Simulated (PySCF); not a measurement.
**H2O2 (hydrogen peroxide): BCCD(T)/STO-3G**

What is the energy change on altering one bond length of H2O2 (hydrogen peroxide) at BCCD(T)/STO-3G? Input form: a Python script.

The results are computed with PySCF 2.14.0.

9 further runs of the same task are left out: 9 set aside as unsound or not needed.

### 1 The system as given

H2O2 has 4 atoms, charge 0, and is taken as a singlet. SMILES: `OO`. The shape is that of a PBE0-D4/def2-TZVP optimisation.

Bond lengths: O1–O2 1.426 Å, O1–H3 0.965 Å, O2–H4 0.965 Å. Angles: O1–O2–H4 101.1°, O2–O1–H3 101.1°.

### 2 A single-point energy at BCCD(T)/STO-3G

The input, geometry.xyz:

```xyz
4

O     -0.486800    -0.581100     0.030600
O      0.048300     0.728400     0.206900
H      0.186400    -1.117000     0.467400
H      0.252100     0.969800    -0.704900
```

The input, input.py:

```python
from pyscf import gto, cc
from pyscf.cc.bccd import bccd_kernel_

molecule = gto.M(
    atom='geometry.xyz',
    max_memory=1860,
    spin=0,
    verbose=4,
    basis='sto-3g',
)

mf = molecule.RHF()
mf.conv_tol = 1e-10
mf.kernel()
if not mf.converged:
    mf = mf.newton().run(mf.mo_coeff, mf.mo_occ)

mycc = cc.CCSD(mf, frozen=2).run()
mycc = bccd_kernel_(mycc, diis=True)
e_t = mycc.ccsd_t()
energy = mycc.e_tot + e_t
print('Final energy', energy)
```

Started as:

```sh
$ OMP_NUM_THREADS=1 python input.py
```

Standard output:

```text
PySCF version 2.14.0

[INPUT] num. atoms = 4
[INPUT] num. electrons = 18
[INPUT] charge = 0
[INPUT] spin (= nelec alpha-beta = 2S) = 0
[INPUT] symmetry False subgroup None
[INPUT] Mole.unit = angstrom
[INPUT] Symbol           X                Y                Z      unit          X                Y                Z       unit  Magmom
[INPUT]  1 O     -0.486800000000  -0.581100000000   0.030600000000 AA   -0.919918677438  -1.098119850985   0.057825619412 Bohr   0.0
[INPUT]  2 O      0.048300000000   0.728400000000   0.206900000000 AA    0.091273771816   1.376476509133   0.390984335173 Bohr   0.0
[INPUT]  3 H      0.186400000000  -1.117000000000   0.467400000000 AA    0.352244949619  -2.110824081139   0.883257990622 Bohr   0.0
[INPUT]  4 H      0.252100000000   0.969800000000  -0.704900000000 AA    0.476399956003   1.832656395603  -1.332067945206 Bohr   0.0

nuclear repulsion = 37.2831187913281
number of shells = 8
number of NR pGTOs = 36
number of NR cGTOs = 12
basis = sto-3g
ecp = {}

******** <class 'pyscf.scf.hf.RHF'> ********
method = RHF
initial guess = minao
damping factor = 0
level_shift factor = 0
DIIS = <class 'pyscf.scf.diis.CDIIS'>
diis_start_cycle = 1
diis_space = 8
diis_damp = 0
SCF conv_tol = 1e-10
SCF conv_tol_grad = None
SCF max_cycles = 50
direct_scf = True
direct_scf_tol = 1e-13
Set gradient conv threshold to 1e-05
Initial guess from minao.
init E= -148.68514393493
  HOMO = -0.298990407989592  LUMO = 0.128739623208676  gap/eV = 11.63913
cycle= 1 E= -148.731127004828  delta_E= -0.046  |g|= 0.257  |ddm|= 2.43
  HOMO = -0.308003259676282  LUMO = 0.545567582430329  gap/eV = 23.22685
cycle= 2 E= -148.759686276381  delta_E= -0.0286  |g|= 0.042  |ddm|= 0.412
  HOMO = -0.365220554312764  LUMO = 0.483053100212072  gap/eV = 23.08270
cycle= 3 E= -148.760511986862  delta_E= -0.000826  |g|= 0.00752  |ddm|= 0.0738
  HOMO = -0.364553907262241  LUMO = 0.483515564326829  gap/eV = 23.07715
cycle= 4 E= -148.760539360397  delta_E= -2.74e-05  |g|= 0.00106  |ddm|= 0.0133
  HOMO = -0.364365966968049  LUMO = 0.483664816243952  gap/eV = 23.07609
cycle= 5 E= -148.760540450613  delta_E= -1.09e-06  |g|= 0.000371  |ddm|= 0.00294
  HOMO = -0.364389802314508  LUMO = 0.483612864970946  gap/eV = 23.07533
cycle= 6 E= -148.760540615319  delta_E= -1.65e-07  |g|= 8.41e-05  |ddm|= 0.00156
  HOMO = -0.364384408288131  LUMO = 0.483621840275316  gap/eV = 23.07543
cycle= 7 E= -148.76054062411  delta_E= -8.79e-09  |g|= 1.24e-05  |ddm|= 0.00036
  HOMO = -0.364385590999197  LUMO = 0.483620604509593  gap/eV = 23.07542
cycle= 8 E= -148.760540624266  delta_E= -1.55e-10  |g|= 1.36e-06  |ddm|= 4.94e-05
  HOMO = -0.36438571165209  LUMO = 0.483620459975506  gap/eV = 23.07542
cycle= 9 E= -148.760540624267  delta_E= -1.22e-12  |g|= 2.48e-07  |ddm|= 3.85e-06
  HOMO = -0.364385725328044  LUMO = 0.483620433863505  gap/eV = 23.07542
Extra cycle  E= -148.760540624267  delta_E= -2.56e-13  |g|= 8.75e-08  |ddm|= 4.55e-07
converged SCF energy = -148.760540624267

******** <class 'pyscf.cc.ccsd.CCSD'> ********
CC2 = 0
CCSD nocc = 7, nmo = 10
frozen orbitals 2
max_cycle = 50
direct = 0
conv_tol = 1e-07
conv_tol_normt = 1e-05
diis_space = 6
diis_start_cycle = 0
diis_start_energy_diff = 1e+09
Init t2, MP2 energy = -148.836545058581  E_corr(MP2) -0.0760044343138342
Init E_corr(CCSD) = -0.0760044343138377
cycle = 1  E_corr(CCSD) = -0.0944340681661276  dE = -0.0184296339  norm(t1,t2) = 0.0416907
cycle = 2  E_corr(CCSD) = -0.100238733144758  dE = -0.00580466498  norm(t1,t2) = 0.0167623
cycle = 3  E_corr(CCSD) = -0.10418081674365  dE = -0.0039420836  norm(t1,t2) = 0.0078286
cycle = 4  E_corr(CCSD) = -0.10423384568119  dE = -5.30289375e-05  norm(t1,t2) = 0.00144884
cycle = 5  E_corr(CCSD) = -0.104212292334666  dE = 2.15533465e-05  norm(t1,t2) = 0.000319059
cycle = 6  E_corr(CCSD) = -0.104213471250967  dE = -1.1789163e-06  norm(t1,t2) = 0.00010954
cycle = 7  E_corr(CCSD) = -0.104213282835054  dE = 1.88415913e-07  norm(t1,t2) = 4.41081e-05
cycle = 8  E_corr(CCSD) = -0.104213720973543  dE = -4.38138489e-07  norm(t1,t2) = 1.78745e-05
cycle = 9  E_corr(CCSD) = -0.104213573526275  dE = 1.47447268e-07  norm(t1,t2) = 6.53489e-06
cycle = 10  E_corr(CCSD) = -0.104213500753835  dE = 7.27724399e-08  norm(t1,t2) = 1.50943e-06
CCSD converged
E(CCSD) = -148.8647541250211  E_corr = -0.1042135007538351
BCCD loop starts.

******** <class 'pyscf.cc.ccsd.CCSD'> ********
CC2 = 0
CCSD nocc = 7, nmo = 10
frozen orbitals 2
max_cycle = 50
direct = 0
conv_tol = 1e-07
conv_tol_normt = 1e-05
diis_space = 6
diis_start_cycle = 0
diis_start_energy_diff = 1e+09
Init E_corr(CCSD) = -0.104139537804954
cycle = 1  E_corr(CCSD) = -0.105607284341923  dE = -0.00146774654  norm(t1,t2) = 0.018557
cycle = 2  E_corr(CCSD) = -0.105440259384466  dE = 0.000167024957  norm(t1,t2) = 0.00537975
cycle = 3  E_corr(CCSD) = -0.105276485040213  dE = 0.000163774344  norm(t1,t2) = 0.00255479
cycle = 4  E_corr(CCSD) = -0.105225588914546  dE = 5.08961257e-05  norm(t1,t2) = 0.00059447
cycle = 5  E_corr(CCSD) = -0.10521138485313  dE = 1.42040614e-05  norm(t1,t2) = 0.00021212
cycle = 6  E_corr(CCSD) = -0.105208253263664  dE = 3.13158947e-06  norm(t1,t2) = 9.12909e-05
cycle = 7  E_corr(CCSD) = -0.105209247073438  dE = -9.93809773e-07  norm(t1,t2) = 3.56356e-05
cycle = 8  E_corr(CCSD) = -0.105210393677181  dE = -1.14660374e-06  norm(t1,t2) = 1.24764e-05
cycle = 9  E_corr(CCSD) = -0.105210718556764  dE = -3.24879583e-07  norm(t1,t2) = 3.48444e-06
cycle = 10  E_corr(CCSD) = -0.105210696931022  dE = 2.16257424e-08  norm(t1,t2) = 9.3479e-07
CCSD converged
E(CCSD) = -148.8647381082205  E_corr = -0.1052106969310218
BCC iter:    0  E:    -148.864738108221  dE:    1.602e-05  |t1|:    1.541e-03

******** <class 'pyscf.cc.ccsd.CCSD'> ********
CC2 = 0
CCSD nocc = 7, nmo = 10
frozen orbitals 2
max_cycle = 50
direct = 0
conv_tol = 1e-07
conv_tol_normt = 1e-05
diis_space = 6
diis_start_cycle = 0
diis_start_energy_diff = 1e+09
Init E_corr(CCSD) = -0.10517536156721
cycle = 1  E_corr(CCSD) = -0.105118789099805  dE = 5.65724674e-05  norm(t1,t2) = 0.00129903
cycle = 2  E_corr(CCSD) = -0.105128187273474  dE = -9.39817367e-06  norm(t1,t2) = 0.000275201
cycle = 3  E_corr(CCSD) = -0.105135748789064  dE = -7.56151559e-06  norm(t1,t2) = 8.01849e-05
cycle = 4  E_corr(CCSD) = -0.10513825049052  dE = -2.50170146e-06  norm(t1,t2) = 1.95769e-05
cycle = 5  E_corr(CCSD) = -0.105138548611439  dE = -2.98120919e-07  norm(t1,t2) = 8.04405e-06
cycle = 6  E_corr(CCSD) = -0.10513836353334  dE = 1.85078099e-07  norm(t1,t2) = 3.29879e-06
cycle = 7  E_corr(CCSD) = -0.105138282355635  dE = 8.11777047e-08  norm(t1,t2) = 1.25447e-06
CCSD converged
E(CCSD) = -148.8647371691318  E_corr = -0.1051382823556355
BCC iter:    1  E:    -148.864737169132  dE:    9.391e-07  |t1|:    1.313e-04

******** <class 'pyscf.cc.ccsd.CCSD'> ********
CC2 = 0
CCSD nocc = 7, nmo = 10
frozen orbitals 2
max_cycle = 50
direct = 0
conv_tol = 1e-07
conv_tol_normt = 1e-05
diis_space = 6
diis_start_cycle = 0
diis_start_energy_diff = 1e+09
Init E_corr(CCSD) = -0.105140153130662
cycle = 1  E_corr(CCSD) = -0.105143974942484  dE = -3.82181182e-06  norm(t1,t2) = 0.000103913
cycle = 2  E_corr(CCSD) = -0.105143428359042  dE = 5.46583442e-07  norm(t1,t2) = 2.19047e-05
cycle = 3  E_corr(CCSD) = -0.105142885041543  dE = 5.43317499e-07  norm(t1,t2) = 6.1217e-06
cycle = 4  E_corr(CCSD) = -0.105142703190056  dE = 1.81851487e-07  norm(t1,t2) = 1.15581e-06
cycle = 5  E_corr(CCSD) = -0.10514270018881  dE = 3.00124607e-09  norm(t1,t2) = 3.57788e-07
CCSD converged
E(CCSD) = -148.8647372773656  E_corr = -0.1051427001888097
BCC iter:    2  E:    -148.864737277366  dE:   -1.082e-07  |t1|:    1.770e-06
CCSD(T) correction = -0.000481478832526696
Final energy -148.86521875619817
```

It took 1 s on 1 thread of Arm Neoverse V1, shared host; peak memory 0.12 GiB.

### 3 The distorted shape at the same level

The input, job.py:

```python
from pyscf import gto, scf, cc
from pyscf.cc.bccd import bccd_kernel_

mol = gto.M(
    atom='''
O     -0.621459    -0.473905    -0.056772
O     -0.086359     0.835595     0.119528
H      0.186400    -1.117000     0.467400
H      0.117441     1.076995    -0.792272
''',
    basis='sto-3g',
    verbose=3,
    max_memory=1860,
)

mf = scf.RHF(mol)
mf.conv_tol = 1e-10
mf.kernel()
if not mf.converged:
    mf = mf.newton().run(mf.mo_coeff, mf.mo_occ)

mycc = cc.CCSD(mf, frozen=2).run()
mycc = bccd_kernel_(mycc, diis=True)
e_t = mycc.ccsd_t()
energy = mycc.e_tot + e_t
print('Final energy', energy)
```

Started as:

```sh
$ OMP_NUM_THREADS=1 python job.py
```

Standard output:

```text
converged SCF energy = -148.741994020572
E(CCSD) = -148.8622014916889  E_corr = -0.1202074711167762
BCCD loop starts.

******** <class 'pyscf.cc.ccsd.CCSD'> ********
CC2 = 0
CCSD nocc = 7, nmo = 10
frozen orbitals 2
max_cycle = 50
direct = 0
conv_tol = 1e-07
conv_tol_normt = 1e-05
diis_space = 6
diis_start_cycle = 0
diis_start_energy_diff = 1e+09
Init E_corr(CCSD) = -0.120031895408005
cycle = 1  E_corr(CCSD) = -0.122393393813201  dE = -0.00236149841  norm(t1,t2) = 0.0258456
cycle = 2  E_corr(CCSD) = -0.122059343554003  dE = 0.000334050259  norm(t1,t2) = 0.0067583
cycle = 3  E_corr(CCSD) = -0.12186908667883  dE = 0.000190256875  norm(t1,t2) = 0.00338556
cycle = 4  E_corr(CCSD) = -0.121784973413236  dE = 8.41132656e-05  norm(t1,t2) = 0.000964569
cycle = 5  E_corr(CCSD) = -0.121754379661422  dE = 3.05937518e-05  norm(t1,t2) = 0.000411131
cycle = 6  E_corr(CCSD) = -0.121747421627036  dE = 6.95803439e-06  norm(t1,t2) = 0.000145208
cycle = 7  E_corr(CCSD) = -0.12174825792684  dE = -8.36299805e-07  norm(t1,t2) = 7.03673e-05
cycle = 8  E_corr(CCSD) = -0.1217501147133  dE = -1.85678646e-06  norm(t1,t2) = 2.10585e-05
cycle = 9  E_corr(CCSD) = -0.121751085725488  dE = -9.71012188e-07  norm(t1,t2) = 8.20197e-06
cycle = 10  E_corr(CCSD) = -0.121751118781808  dE = -3.30563209e-08  norm(t1,t2) = 2.32934e-06
CCSD converged
E(CCSD) = -148.8621434608519  E_corr = -0.1217511187818084
BCC iter:    0  E:    -148.862143460852  dE:    5.803e-05  |t1|:    3.294e-03

******** <class 'pyscf.cc.ccsd.CCSD'> ********
CC2 = 0
CCSD nocc = 7, nmo = 10
frozen orbitals 2
max_cycle = 50
direct = 0
conv_tol = 1e-07
conv_tol_normt = 1e-05
diis_space = 6
diis_start_cycle = 0
diis_start_energy_diff = 1e+09
Init E_corr(CCSD) = -0.121661599568417
cycle = 1  E_corr(CCSD) = -0.121522756543777  dE = 0.000138843025  norm(t1,t2) = 0.00292239
cycle = 2  E_corr(CCSD) = -0.121549888009412  dE = -2.71314656e-05  norm(t1,t2) = 0.00054909
cycle = 3  E_corr(CCSD) = -0.121566145652674  dE = -1.62576433e-05  norm(t1,t2) = 0.00017628
cycle = 4  E_corr(CCSD) = -0.121571425647149  dE = -5.27999447e-06  norm(t1,t2) = 4.70991e-05
cycle = 5  E_corr(CCSD) = -0.121572970150586  dE = -1.54450344e-06  norm(t1,t2) = 2.39341e-05
cycle = 6  E_corr(CCSD) = -0.121572792228968  dE = 1.77921618e-07  norm(t1,t2) = 8.50649e-06
cycle = 7  E_corr(CCSD) = -0.121572590311425  dE = 2.01917543e-07  norm(t1,t2) = 3.02139e-06
cycle = 8  E_corr(CCSD) = -0.121572560525031  dE = 2.97863944e-08  norm(t1,t2) = 1.34264e-06
CCSD converged
E(CCSD) = -148.8621436577539  E_corr = -0.1215725605250309
BCC iter:    1  E:    -148.862143657754  dE:   -1.969e-07  |t1|:    3.693e-04

******** <class 'pyscf.cc.ccsd.CCSD'> ********
CC2 = 0
CCSD nocc = 7, nmo = 10
frozen orbitals 2
max_cycle = 50
direct = 0
conv_tol = 1e-07
conv_tol_normt = 1e-05
diis_space = 6
diis_start_cycle = 0
diis_start_energy_diff = 1e+09
Init E_corr(CCSD) = -0.121577620917608
cycle = 1  E_corr(CCSD) = -0.121589281898802  dE = -1.16609812e-05  norm(t1,t2) = 0.000320994
cycle = 2  E_corr(CCSD) = -0.121587260922038  dE = 2.02097676e-06  norm(t1,t2) = 5.0282e-05
cycle = 3  E_corr(CCSD) = -0.121585840847019  dE = 1.42007502e-06  norm(t1,t2) = 1.49989e-05
cycle = 4  E_corr(CCSD) = -0.121585353846901  dE = 4.87000118e-07  norm(t1,t2) = 3.66699e-06
cycle = 5  E_corr(CCSD) = -0.121585287098768  dE = 6.67481324e-08  norm(t1,t2) = 1.30828e-06
CCSD converged
E(CCSD) = -148.8621437436462  E_corr = -0.1215852870987683
BCC iter:    2  E:    -148.862143743646  dE:   -8.589e-08  |t1|:    2.069e-05

******** <class 'pyscf.cc.ccsd.CCSD'> ********
CC2 = 0
CCSD nocc = 7, nmo = 10
frozen orbitals 2
max_cycle = 50
direct = 0
conv_tol = 1e-07
conv_tol_normt = 1e-05
diis_space = 6
diis_start_cycle = 0
diis_start_energy_diff = 1e+09
Init E_corr(CCSD) = -0.121585337815011
cycle = 1  E_corr(CCSD) = -0.121585405079596  dE = -6.72645848e-08  norm(t1,t2) = 2.01957e-05
cycle = 2  E_corr(CCSD) = -0.121585395353038  dE = 9.72655763e-09  norm(t1,t2) = 1.60846e-06
CCSD converged
E(CCSD) = -148.8621437577948  E_corr = -0.1215853953530383
BCC iter:    3  E:    -148.862143757795  dE:   -1.415e-08  |t1|:    1.275e-06
CCSD(T) correction = -0.000689402589444683
Final energy -148.86283316038424
```

Run time: 0.91 s. Hardware: 1 thread of Arm Neoverse V1, shared host; peak memory 0.1 GiB.

### 4 Outcome

At BCCD(T)/STO-3G, 2 core orbitals frozen:

| quantity | value |
| --- | --- |
| first shape: total energy | -148.86522 Eh |
| first shape: correlation energy (2 core orbitals frozen) | -104.7 mEh |
| first shape: (T) correction | -0.48 mEh |
| distorted shape: total energy | -148.86283 Eh |
| distorted shape: correlation energy (2 core orbitals frozen) | -120.8 mEh |
| distorted shape: (T) correction | -0.69 mEh |
| energy change with the O1–H3 bond stretched from 0.965 to 1.158 Å | 0.065 eV |

What this shows: With the O1–H3 bond stretched from 0.965 to 1.158 Å the energy rises by 0.06 eV (1.5 kcal/mol). The first shape isn't relaxed at this level, so the change isn't measured from a minimum. The minimal basis adds a large error of its own. The triples (first shape) make up 0.5 % of the correlation energy. The triples (distorted shape) make up 0.6 % of the correlation energy.
